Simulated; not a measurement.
Consider the substitution at a C–O bond: `COCC=N` + HCl → `N=CCCl` + CH₃OH.

Program: an electronic-structure code. Geometries: PBE0-D4/def2-TZVP. ΔE: electronic, gas phase. CCSD(T)/CBS is the MP2 limit (def2-TZVPP, def2-QZVPP) plus CCSD(T) − MP2 in def2-TZVPP, frozen cores. This one scheme is used for every species. Functionals use def2-TZVPP. B3LYP here is the variant with VWN-RPA as its local correlation; programs differ in this. Each species was taken in one conformer, which may not be the lowest.

`COCC=N`:

Cartesian coordinates in Å:
```
C -0.307 0.453 -1.593
O 0.285 1.167 -0.536
C 0.706 0.335 0.509
C -0.442 -0.268 1.274
N -0.529 -1.443 1.726
H -0.587 1.180 -2.355
H -1.204 -0.090 -1.272
H 0.398 -0.268 -2.028
H 1.371 -0.465 0.145
H 1.283 0.969 1.190
H -1.275 0.418 1.462
H 0.302 -1.987 1.478
```

HCl:

Z-matrix (Å, degrees):
```
Cl
H 1 1.279
```

`N=CCCl`:

Cartesian coordinates in Å:
```
N 1.635 0.179 0.339
C 0.630 0.294 -0.406
C -0.794 -0.099 -0.135
Cl -1.039 -0.816 1.463
H 1.367 -0.247 1.231
H 0.766 0.736 -1.399
H -1.125 -0.824 -0.881
H -1.440 0.778 -0.210
```

CH₃OH:

```xyz
6

C    -0.231   -0.135   -0.236
O     0.959   -0.057    0.516
H    -0.155   -1.023   -0.864
H    -0.369    0.734   -0.891
H    -1.120   -0.241    0.399
H     0.915    0.721    1.076
```

Task: Is it downhill or uphill in electronic energy at CCSD(T)/CBS, and by how much? (An estimate is asked.)

Result: Computed: Downhill: ΔE = -14.5 kJ/mol.

Task: What do these levels give: PBE0-D4, ωB97X-V, PBE, r2SCAN, B3LYP, MP2/def2-TZVPP, SCS-MP2/def2-TZVPP, HF/def2-QZVPP, MP2/def2-QZVPP, SCS-MP2/def2-QZVPP, MP2/CBS(def2), CCSD/CBS(def2)? (An estimate is asked.)

Result: The calculation gave: PBE0-D4 -15.5, ωB97X-V -10.7, PBE -17.9, r2SCAN -14.2, B3LYP -14.2, MP2/def2-TZVPP -14.5, SCS-MP2/def2-TZVPP -12.3, HF/def2-QZVPP -8.4, MP2/def2-QZVPP -17.7, SCS-MP2/def2-QZVPP -15.4, MP2/CBS(def2) -20.0, CCSD/CBS(def2) -13.9 kJ/mol.

Largest T1 diagnostic among the species: 0.012.

Wall times of runs on species here (2 to 12 atoms): PBE0-D4/def2-TZVPP single point (4 runs), 0.2 to 2.6 s each on 2 to 4 threads; PBE0-D4/def2-TZVP relaxation (4 runs), 0.65 to 21 s each on 2 to 4 threads; PBE0-D4/def2-TZVP vibrational analysis (3 runs), 1.5 to 96 s each on 2 threads; CCSD(T)/def2-QZVPP single point (2 runs), 0.95 to 87 s each on 2 threads. The processor was Arm Neoverse V1 (where recorded). Some hosts were shared, so the times are rough. The program was a development build.
